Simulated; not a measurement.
# Al2BH3: molecular dynamics, part 2 of 2

Aim: follow the molecule's vibrations and see whether its bonds hold. The start is relaxed first. Runs: 100 steps of 0.5 fs under a Nosé-Hoover thermostat at 1500 K; 100 steps of 0.5 fs under a Nosé-Hoover thermostat at 700 K; 100 steps of 0.25 fs at constant energy, with velocities drawn for 400 K. SMILES of the start: [BH]1[AlH][AlH]1.

UKS PBE-D4/def2-SVP. Earlier steps stand in the parts before.

### 9 What the atoms did

The trajectory, every 8 steps (energies from step 0):

```
time (fs)  T (K)  potential energy change (meV/atom)  conserved energy change (meV/atom)
      0.0    700                                 0.0                                0.00
      4.0    800                                -8.8                               -0.09
      8.0    652                                 4.0                                0.00
     12.0    857                               -13.8                               -0.08
     16.0    942                               -21.4                               -0.07
     20.0    859                               -14.8                               -0.03
     24.0    877                               -17.4                               -0.10
     28.0    541                                10.8                                0.01
     32.0    607                                 4.4                               -0.09
     36.0    531                                10.4                                0.00
     40.0    804                               -13.7                               -0.08
     44.0    828                               -16.8                               -0.11
     48.0    574                                 4.3                               -0.02
     50.0    630                                -1.1                               -0.09
```

time (fs), T (K) and a bar:
```
      0.0        700 ###########
      2.0        729 #############
      4.5        806 ##################
      6.5        743 ##############
      8.5        635 #######
     11.0        752 ###############
     13.0        945 ###########################
     15.0        985 ##############################
     17.5        862 ######################
     19.5        844 #####################
     21.5        910 #########################
     24.0        877 #######################
     26.0        702 ############
     28.5        526 
     30.5        564 ##
     32.5        609 #####
     35.0        544 #
     37.0        556 ##
     39.0        711 ############
     41.5        899 ########################
     43.5        866 ######################
     45.5        681 ##########
     48.0        574 ###
     50.0        630 #######
```

### 10 Positions and forces

Extended XYZ, with forces in eV/Å:

```xyz
6
time_fs=6.0 T=771 dE=-0.0374
B    -0.595   -0.983   -0.321    1.242   -0.460   -1.428
Al    0.914    0.163   -1.049    0.191   -0.940    0.331
Al   -0.573    0.224    1.217   -0.603    0.714    0.208
H    -1.764   -0.713   -0.579   -0.261    0.319    0.332
H     2.565    0.194   -1.196   -0.554    0.209   -0.035
H    -1.536    1.087    2.128   -0.015    0.158    0.592
6
time_fs=12.5 T=905 dE=-0.1080
B    -0.589   -0.973   -0.367    0.544    0.080   -0.642
Al    0.936    0.142   -1.070    0.113   -0.535    0.160
Al   -0.591    0.246    1.260   -0.551   -0.010   -0.567
H    -1.812   -0.769   -0.593    0.451    0.243    0.393
H     2.561    0.307   -1.381   -0.612    0.052    0.150
H    -1.683    0.875    2.228    0.054    0.170    0.505
6
time_fs=19.0 T=836 dE=-0.0762
B    -0.557   -0.961   -0.435    0.683    0.363    0.612
Al    0.958    0.114   -1.087   -1.196   -0.238    0.308
Al   -0.616    0.268    1.295   -1.095   -0.312   -0.224
H    -1.758   -0.722   -0.463   -0.266    0.223    0.124
H     2.388    0.456   -1.529    0.898    0.192   -0.134
H    -1.793    0.740    2.504    0.977   -0.228   -0.685
6
time_fs=25.0 T=801 dE=-0.0663
B    -0.512   -0.939   -0.477   -1.066    0.430    1.678
Al    0.967    0.085   -1.101    0.790    0.942   -0.410
Al   -0.652    0.284    1.322    0.370   -1.090   -1.717
H    -1.734   -0.613   -0.300    0.440   -0.132   -0.138
H     2.421    0.630   -1.674   -0.476   -0.323    0.369
H    -1.599    0.554    2.573   -0.057    0.173    0.218
6
time_fs=31.0 T=582 dE=0.0400
B    -0.494   -0.904   -0.469   -0.495    0.215    1.796
Al    0.983    0.068   -1.118    0.637    1.099   -0.329
Al   -0.684    0.286    1.328    1.062   -1.067   -1.870
H    -1.633   -0.536   -0.180   -0.729   -0.129   -0.252
H     2.351    0.711   -1.714   -0.171   -0.304    0.258
H    -1.408    0.417    2.713   -0.304    0.186    0.396
6
time_fs=37.5 T=584 dE=0.0339
B    -0.498   -0.857   -0.397   -0.756    0.360    1.147
Al    1.006    0.064   -1.140   -1.118    0.234    0.302
Al   -0.704    0.274    1.311    0.433   -0.582    0.391
H    -1.711   -0.520   -0.160    0.192   -0.335   -0.467
H     2.275    0.715   -1.685    0.978    0.215   -0.216
H    -1.294    0.342    2.940    0.271    0.108   -1.155
6
time_fs=44.0 T=828 dE=-0.1008
B    -0.523   -0.800   -0.288    0.460   -0.357   -0.937
Al    1.017    0.065   -1.160   -0.231    0.396   -0.093
Al   -0.717    0.253    1.297    0.492    0.253    0.371
H    -1.763   -0.616   -0.307    0.161   -0.068   -0.277
H     2.457    0.742   -1.688   -0.597   -0.467    0.379
H    -1.110    0.317    2.808   -0.285    0.243    0.557
6
time_fs=50.0 T=630 dE=-0.0065
B    -0.535   -0.760   -0.218    0.773   -1.349   -3.068
Al    1.022    0.070   -1.177   -0.739   -0.151    0.361
Al   -0.723    0.238    1.292   -0.083    1.364    2.194
H    -1.737   -0.739   -0.548    0.335    0.011   -0.090
H     2.485    0.636   -1.589   -0.144   -0.139    0.078
H    -1.015    0.379    2.826   -0.141    0.264    0.525
```

On run 2: Against a set 700 K the second half averages 657 K with a spread of 119 K. The conserved energy strays from its start by at most 0.13 meV/atom, 0.2 % of the mean kinetic energy, so a step of 0.5 fs is short enough over this time. The bonds all hold.

### 11 Run 3

100 steps of 0.25 fs at constant energy, with velocities drawn for 400 K, starting from the last frame of an earlier run, with new velocities.

Input file input.yaml:

```yaml
crystal:
  periodic: [false, false, false]
  atoms:
    - { symbol: B, position_ang: [-0.534829, -0.759681, -0.218093] }
    - { symbol: Al, position_ang: [1.02183, 0.070532, -1.177518] }
    - { symbol: Al, position_ang: [-0.722598, 0.237915, 1.291568] }
    - { symbol: H, position_ang: [-1.737011, -0.738466, -0.547878] }
    - { symbol: H, position_ang: [2.48508, 0.635673, -1.588512] }
    - { symbol: H, position_ang: [-1.015421, 0.3786, 2.825927] }
magnetization:
  spin_polarized: true
basis:
  gaussian: { orbitals: def2-SVP }
hamiltonian:
  xc: pbe
  dispersion: d4
md:
  timestep: 0.25
  n_steps: 100
  ensemble: nve
  temperature: 400.0
  initial_velocities: maxwell_boltzmann
  seed: 904963
```

Run with:

```sh
> dft run input.yaml --threads 1 --pin off --max-ram 2048MiB --backend cpu --events-out ev --progress --plain --runs-dir out
```

Standard output, shortened:

```text
Warning: RAYON_NUM_THREADS=1 ignored (pool sized by the plan → 1); use --threads N
[...]
Functional definition: PBE
[...]
714 factors; their error is unknown
[...]
mean field -13902.22059033 eV, -510.8971834312 hartree, gradient 1.1e-5 eV, S^2 0.000000; 2 other end points of the search recorded, 0 dependent functions left out
[...]
reference -13902.22062966 eV, -510.8971848764 hartree; 17, 17 occupied and 48, 48 virtual orbitals, 714 factors
md step     0: t =     0.00 fs  T =   400.0 K  F+E_penalty+E_count = -13902.33126772 eV  E_kin = 0.206816 eV  conserved = -13902.12445172 eV  (52 SCF iters)
[...]
md step    12: t =     3.00 fs  T =   624.8 K  F+E_penalty+E_count = -13902.44750967 eV  E_kin = 0.323062 eV  conserved = -13902.12444726 eV  (27 SCF iters)
[...]
md step    24: t =     6.00 fs  T =   839.1 K  F+E_penalty+E_count = -13902.55830171 eV  E_kin = 0.433833 eV  conserved = -13902.12446846 eV  (28 SCF iters)
[...]
md step    36: t =     9.00 fs  T =   923.2 K  F+E_penalty+E_count = -13902.60186860 eV  E_kin = 0.477347 eV  conserved = -13902.12452193 eV  (34 SCF iters)
[...]
md step    48: t =    12.00 fs  T =   708.8 K  F+E_penalty+E_count = -13902.49090907 eV  E_kin = 0.366466 eV  conserved = -13902.12444304 eV  (27 SCF iters)
md step    49: t =    12.25 fs  T =   682.8 K  F+E_penalty+E_count = -13902.47748150 eV  E_kin = 0.353054 eV  conserved = -13902.12442760 eV  (27 SCF iters)
```

### 12 The log goes on: dynamics from the last frame of an earlier run

The log, continued, shortened:

```text
md step    50: t =    12.50 fs  T =   657.5 K  F+E_penalty+E_count = -13902.46436811 eV  E_kin = 0.339955 eV  conserved = -13902.12441275 eV  (28 SCF iters)
[...]
md step    62: t =    15.50 fs  T =   498.3 K  F+E_penalty+E_count = -13902.38204975 eV  E_kin = 0.257623 eV  conserved = -13902.12442648 eV  (28 SCF iters)
[...]
md step    74: t =    18.50 fs  T =   417.6 K  F+E_penalty+E_count = -13902.34040100 eV  E_kin = 0.215936 eV  conserved = -13902.12446520 eV  (28 SCF iters)
[...]
md step    86: t =    21.50 fs  T =   260.3 K  F+E_penalty+E_count = -13902.25895124 eV  E_kin = 0.134565 eV  conserved = -13902.12438672 eV  (29 SCF iters)
[...]
md step    98: t =    24.50 fs  T =   270.8 K  F+E_penalty+E_count = -13902.26442019 eV  E_kin = 0.140019 eV  conserved = -13902.12440160 eV  (29 SCF iters)
[...]
md step    99: t =    24.75 fs  T =   279.9 K  F+E_penalty+E_count = -13902.26913599 eV  E_kin = 0.144731 eV  conserved = -13902.12440537 eV  (28 SCF iters)
[...]
md step   100: t =    25.00 fs  T =   289.9 K  F+E_penalty+E_count = -13902.27430298 eV  E_kin = 0.149894 eV  conserved = -13902.12440932 eV  (53 SCF iters)
Total energy: -13902.27434286 eV, -510.8991588001 hartree
Atom 0 at    -0.519221    -0.979324    -0.457934 Å, force    -0.424138     0.840391     1.363797 eV/Å
Atom 1 at     0.984311     0.091582    -1.144842 Å, force     1.140846     0.525016    -0.205067 eV/Å
Atom 2 at    -0.683742     0.277535     1.383420 Å, force    -0.197686    -0.869744    -1.767668 eV/Å
Atom 3 at    -1.522216    -0.474664    -1.021784 Å, force     0.019040    -0.094708     0.329800 eV/Å
Atom 4 at     2.511847     0.587685    -1.729938 Å, force    -0.781974    -0.299649     0.305290 eV/Å
Atom 5 at    -1.460138     0.894301     2.680083 Å, force     0.243911    -0.101306    -0.026153 eV/Å
Dipole moment:     0.111600     0.294481     0.200943 e Å
```

It took 3.4 min on 1 thread of Arm Neoverse V2, shared host; peak memory 0.12 GiB.

### 13 What the atoms did

The trajectory, every 8 steps (energies from step 0):

```
time (fs)  T (K)  potential energy change (meV/atom)  total energy change (meV/atom)
      0.0    400                                 0.0                            0.00
      2.0    548                               -12.8                            0.00
      4.0    701                               -25.9                            0.00
      6.0    839                               -37.8                            0.00
      8.0    923                               -45.0                           -0.01
     10.0    885                               -41.8                           -0.01
     12.0    709                               -26.6                            0.00
     14.0    540                               -12.1                            0.01
     16.0    493                                -8.0                            0.00
     18.0    443                                -3.7                            0.00
     20.0    330                                 6.1                            0.01
     22.0    247                                13.2                            0.01
     24.0    256                                12.4                            0.01
     25.0    290                                 9.5                            0.01
```

time (fs), T (K) and a bar:
```
      0.0        400 #######
      1.0        473 ##########
      2.2        567 ##############
      3.2        644 ##################
      4.2        720 #####################
      5.5        808 #########################
      6.5        867 ###########################
      7.5        910 #############################
      8.8        926 ##############################
      9.8        899 #############################
     10.8        831 ##########################
     12.0        709 ####################
     13.0        610 ################
     14.2        528 #############
     15.2        502 ###########
     16.2        490 ###########
     17.5        463 ##########
     18.5        418 ########
     19.5        359 #####
     20.8        290 ##
     21.8        253 #
     22.8        240 
     24.0        256 #
     25.0        290 ##
```

### 14 Positions and forces

Positions (Å) and forces (eV/Å):

```xyz
6
time_fs=3.0 T=625 dE=-0.1162
B    -0.530   -0.781   -0.250    0.669   -0.847   -1.817
Al    1.015    0.068   -1.173    0.184    0.304   -0.001
Al   -0.717    0.245    1.303   -0.031    0.734    1.265
H    -1.710   -0.704   -0.603    0.079    0.016   -0.130
H     2.531    0.690   -1.632   -0.807   -0.441    0.290
H    -1.101    0.407    2.825   -0.094    0.234    0.393
6
time_fs=6.2 T=854 dE=-0.2345
B    -0.518   -0.812   -0.301    0.389   -0.323   -0.341
Al    1.008    0.066   -1.168    0.560    0.569   -0.206
Al   -0.711    0.255    1.321   -0.096    0.064    0.554
H    -1.674   -0.664   -0.674   -0.170    0.033   -0.149
H     2.508    0.708   -1.653   -0.780   -0.472    0.304
H    -1.202    0.459    2.858    0.097    0.129   -0.162
6
time_fs=9.5 T=909 dE=-0.2634
B    -0.504   -0.847   -0.355   -0.344    0.057    0.662
Al    1.003    0.066   -1.163    0.201    0.510   -0.123
Al   -0.706    0.266    1.341   -0.172   -0.426   -0.111
H    -1.650   -0.622   -0.759    0.033   -0.014    0.015
H     2.412    0.681   -1.645    0.018   -0.157    0.052
H    -1.292    0.525    2.877    0.264    0.029   -0.493
6
time_fs=12.5 T=658 dE=-0.1331
B    -0.493   -0.878   -0.400   -0.913    0.281    1.215
Al    0.998    0.068   -1.160   -0.571    0.232    0.168
Al   -0.702    0.274    1.358   -0.149   -0.737   -0.790
H    -1.627   -0.584   -0.837    0.211   -0.087    0.173
H     2.326    0.643   -1.633    1.133    0.317   -0.342
H    -1.354    0.589    2.853    0.289   -0.006   -0.425
6
time_fs=15.5 T=498 dE=-0.0508
B    -0.489   -0.907   -0.436   -0.985    0.351    1.611
Al    0.993    0.070   -1.156   -0.267    0.380    0.113
Al   -0.698    0.280    1.373   -0.009   -0.970   -1.509
H    -1.587   -0.553   -0.901    0.042   -0.079    0.178
H     2.329    0.629   -1.648    1.050    0.283   -0.326
H    -1.392    0.653    2.795    0.168    0.035   -0.066
6
time_fs=18.8 T=404 dE=-0.0019
B    -0.493   -0.936   -0.460   -0.706    0.348    1.858
Al    0.986    0.075   -1.151    0.997    0.839   -0.287
Al   -0.693    0.283    1.384    0.155   -1.142   -2.107
H    -1.543   -0.527   -0.954   -0.276    0.015    0.087
H     2.422    0.636   -1.692   -0.162   -0.181    0.108
H    -1.417    0.726    2.727   -0.008    0.120    0.341
6
time_fs=22.0 T=247 dE=0.0789
B    -0.504   -0.961   -0.466   -0.549    0.521    1.729
Al    0.983    0.082   -1.147    1.485    0.868   -0.400
Al   -0.688    0.282    1.387    0.070   -1.102   -2.130
H    -1.522   -0.500   -0.997   -0.219    0.005    0.157
H     2.504    0.627   -1.726   -0.819   -0.373    0.338
H    -1.442    0.810    2.689    0.033    0.080    0.306
6
time_fs=25.0 T=290 dE=0.0570
B    -0.519   -0.979   -0.458   -0.424    0.840    1.364
Al    0.984    0.092   -1.145    1.141    0.525   -0.205
Al   -0.684    0.278    1.383   -0.198   -0.870   -1.768
H    -1.522   -0.475   -1.022    0.019   -0.095    0.330
H     2.512    0.588   -1.730   -0.782   -0.300    0.305
H    -1.460    0.894    2.680    0.244   -0.101   -0.026
```

Reading of run 3. The temperature starts at 400 K and averages 398 K in the second half, where it ranges from 240 to 658 K. The total energy strays from its start by at most 0.01 meV/atom, under 0.1 % of the mean kinetic energy, which is good for a step of 0.25 fs. The bonding pattern survives the run.

### 15 What came out

This closing draws on all 2 parts.

| quantity | value |
| --- | --- |
| relaxation of the start | 9 moves, 0.220 eV lower |
| run 1: length | 100 steps of 0.5 fs |
| run 1: temperature, first and last step | 1500 and 843 K |
| run 1: temperature, second half | mean 854 K, from 571 to 1088 K |
| run 1: potential energy, second half | +60 meV/atom from this run's first step |
| run 1: largest change of the conserved energy | 0.22 meV/atom |
| run 1: bonds formed or broken | 0 |
| run 2: length | 100 steps of 0.5 fs |
| run 2: temperature, first and last step | 700 and 630 K |
| run 2: temperature, second half | mean 657 K, from 523 to 910 K |
| run 2: potential energy, second half | -1 meV/atom from this run's first step |
| run 2: largest change of the conserved energy | 0.13 meV/atom |
| run 2: bonds formed or broken | 0 |
| run 3: length | 100 steps of 0.25 fs |
| run 3: temperature, first and last step | 400 and 290 K |
| run 3: temperature, second half | mean 398 K, from 240 to 658 K |
| run 3: potential energy, second half | +0 meV/atom from this run's first step |
| run 3: largest change of the total energy | 0.01 meV/atom |
| run 3: bonds formed or broken | 0 |

What this shows: Mean temperatures of the second halves: 854 K, 657 K, 398 K. No bond formed or broke in any run. 25 fs on 6 atoms is far too short and small for converged averages. The nuclei move classically, without zero-point motion, which matters most for hydrogen.
